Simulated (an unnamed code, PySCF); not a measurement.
Species: chlorosilane, sum formula SiH$_{3}$Cl, charge 0, multiplicity 1. 
Structure (B3LYP-D3(BJ)/def2-TZVP (unnamed code) minimum search):
SMILES: [SiH3]Cl
```xyz
5

Si    -0.9899    -0.0500    -0.0380
Cl     1.0723     0.0541     0.0412
H     -1.3688    -1.0690    -1.0360
H     -1.5103     1.2742    -0.4302
H     -1.4910    -0.4257     1.2983
```


Quantity: enthalpy of formation at 298 K (from the atomisation energy, B3LYP-D3(BJ)/def2-TZVP harmonic zero-point and thermal terms from PySCF, and the atoms' enthalpies of formation in the G2/97 table, which holds older values for B and Si; no spin-orbit terms, and no core term in the frozen-core levels), in kcal/mol. Correlated levels leave the core frozen unless marked. UHF or UKS for open shells. Spin-orbit coupling is left out. Non-relativistic. The coupled-cluster limit lacks core correlation, which all-electron functionals hold. CBS(X,Y): correlation extrapolated as X^-3; Hartree-Fock from the larger set.

```json
[
 {"level": "HF/def2-QZVPPD", "program": "unnamed code", "enthalpy of formation at 298 K (kcal/mol)": "39.4"}
]
```

Q: Predict the CCSD(T)/CBS(def2-TZVPPD,def2-QZVPPD) result (unnamed code).

A: -36.2 kcal/mol, so HF/def2-QZVPPD differs from it by 75.6 kcal/mol.
